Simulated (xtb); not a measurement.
xtb input (GFN2-xTB):

```bash
xtb mol.xyz --gfn 2 --sp --chrg -1 --uhf 0
```
mol.xyz:
```
1

Li     0.00000000     0.00000000     0.00000000
```

End of the output:

```
         :::::::::::::::::::::::::::::::::::::::::::::::::::::
         ::                     SUMMARY                     ::
         :::::::::::::::::::::::::::::::::::::::::::::::::::::
         :: total energy              -0.281101073150 Eh    ::
         :: gradient norm              0.000000000000 Eh/a0 ::
         :: HOMO-LUMO gap              6.887654062386 eV    ::
         ::.................................................::
         :: SCC energy                -0.281101073150 Eh    ::
         :: -> isotropic ES            0.079042300000 Eh    ::
         :: -> anisotropic ES          0.000000000000 Eh    ::
         :: -> anisotropic XC          0.000000000000 Eh    ::
         :: -> dispersion              0.000000000000 Eh    ::
         :: repulsion energy           0.000000000000 Eh    ::
         :: add. restraining           0.000000000000 Eh    ::
         :: total charge              -1.000000000000 e     ::
         :::::::::::::::::::::::::::::::::::::::::::::::::::::

           -------------------------------------------------
          |                Property Printout                |
           -------------------------------------------------

    * Orbital Energies and Occupations

         #    Occupation            Energy/Eh            Energy/eV
      -------------------------------------------------------------
         1        2.0000           -0.0654478              -1.7809 (HOMO)
         2                          0.1876688               5.1067 (LUMO)
         3                          0.1876688               5.1067
         4                          0.1876688               5.1067
      -------------------------------------------------------------
                  HL-Gap            0.2531166 Eh            6.8877 eV
             Fermi-level            0.0611105 Eh            1.6629 eV

     #   Z          covCN         q      C6AA      α(0)
     1   3 Li       0.000    -1.000  3252.536   240.562

 Mol. C6AA /au·bohr⁶  :       3252.535569
 Mol. C8AA /au·bohr⁸  :     245882.786021
 Mol. α(0) /au        :        240.561752

Wiberg/Mayer (AO) data.
largest (>0.10) Wiberg bond orders for each atom

 ---------------------------------------------------------------------------
     #   Z sym  total        # sym  WBO       # sym  WBO       # sym  WBO
 ---------------------------------------------------------------------------
     1   3 Li   0.000
 ---------------------------------------------------------------------------

molecular dipole:
                 x           y           z       tot (Debye)
 q only:        0.000       0.000       0.000
   full:        0.000       0.000       0.000       0.000
molecular quadrupole (traceless):
                xx          xy          yy          xz          yz          zz
 q only:        0.000       0.000       0.000       0.000       0.000       0.000
  q+dip:        0.000       0.000       0.000       0.000       0.000       0.000
   full:        0.000       0.000       0.000       0.000       0.000       0.000

           -------------------------------------------------
          | TOTAL ENERGY               -0.281101073150 Eh   |
          | GRADIENT NORM               0.000000000000 Eh/α |
          | HOMO-LUMO GAP               6.887654062386 eV   |
           -------------------------------------------------

------------------------------------------------------------------------
------------------------------------------------------------------------
 total:
Note: The following floating-point exceptions are signalling: IEEE_DENORMAL
normal termination of xtb
 SCF:
```
